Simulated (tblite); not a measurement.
Compound: C₅H₉P.
Structure used (GFN2-xTB), in Å, numbered top down from 1:
```
atom  x, y, z in Å
C1    -1.2796    1.9779    1.3548
C2    -0.9215    0.8770    1.0303
P3    -0.3735   -0.7761    0.7123
C4    -1.7539   -1.2527   -0.4365
C5     0.9031   -0.3429   -0.5848
C6     2.1395    0.2771    0.0509
H7    -1.6005    2.9491    1.5980
H8    -1.5297   -2.2211   -0.8818
H9    -1.8927   -0.5125   -1.2232
H10   -2.6740   -1.3411    0.1385
H11    0.4645    0.3431   -1.3155
H12    1.1705   -1.2696   -1.1020
H13    2.8739    0.5373   -0.7094
H14    1.8701    1.1805    0.5955
H15    2.5993   -0.4180    0.7509
```

Method: GFN2-xTB as coded in tblite; computed harmonic values from a numerical Hessian at the method's own geometry, unscaled. Errors from tens to a few hundred cm⁻¹ against measured bands are possible. One conformer, not necessarily the lowest.

Harmonic wavenumbers (cm⁻¹): 69.7, 122.1, 142.7, 161.3, 193.8, 216.8, 297.8, 358.6, 363.8, 636.7, 652.3, 661.0, 679.7, 724.6, 773.2, 875.0, 885.9, 997.6, 1018.1, 1078.1, 1227.8, 1255.9, 1320.1, 1411.9, 1443.2, 1450.5, 1458.0, 1497.1, 1501.1, 2195.6, 2933.1, 2945.2, 2995.5, 3007.5, 3016.8, 3017.9, 3023.1, 3030.7, 3363.5.

A = 3173, B = 2534, C = 1624 MHz; mass 100.044 u (most abundant isotopes); point group C1, symmetry number 1.

Task: What is the zero-point energy?

Result: Half the sum of the wavenumbers: 26502 cm⁻¹ = 75.77 kcal/mol.

Task: Entropy at 298.15 K, 1 bar (ideal gas, RRHO, classical rotation)?

Result: Translation 39.75, rotation 27.60, vibration 23.06: S = 90.4 cal/(mol K).

Task: And Cp and H(298.15 K) − H(0)?

Result: Cp = 32.34 cal/(mol K), of which vibrations give 24.39 (their classical limit is 39 R = 77.5); H(298.15 K) − H(0) = 6.13 kcal/mol without the zero-point energy, 3.76 from vibrations.

Task: What must be added to the electronic energy to get the Gibbs energy at 298.15 K and 1 bar?

Result: ZPE + [H(298.15 K) − H(0)] − T·S = 75.77 + 6.13 − 26.95 = 54.95 kcal/mol.

Task: Which modes carry the vibrational entropy at 298.15 K?

Result: 69.7 cm⁻¹: 4.16; 122.1 cm⁻¹: 3.07; 142.7 cm⁻¹: 2.77; 161.3 cm⁻¹: 2.53; 193.8 cm⁻¹: 2.19; 216.8 cm⁻¹: 1.99 cal/(mol K); the other 33 give 6.35 together.

Task: Blend soft modes into free rotors: weight 1/[1 + (100 cm⁻¹/ν̃)⁴] for the oscillator and the rest for a rotor with moment μB/(μ + B), μ = h/(8π²ν), B = 10⁻⁴⁴ kg m². What vibrational entropy results?

Result: 22.11 cal/(mol K) in place of 23.06, which changes −T·S at 298.15 K by +0.28 kcal/mol.

Hindered rotation and anharmonicity are outside this model. Other conformers, if any are populated, would add a mixing term that is left out. The structure is chiral; the term R ln 2 for an equal mix with its mirror image is left out.

Cost: the GFN2-xTB harmonic vibrations run behind this (15 atoms in its input) took 0.61 s on one thread of Arm Neoverse N1. The host was shared with other jobs.
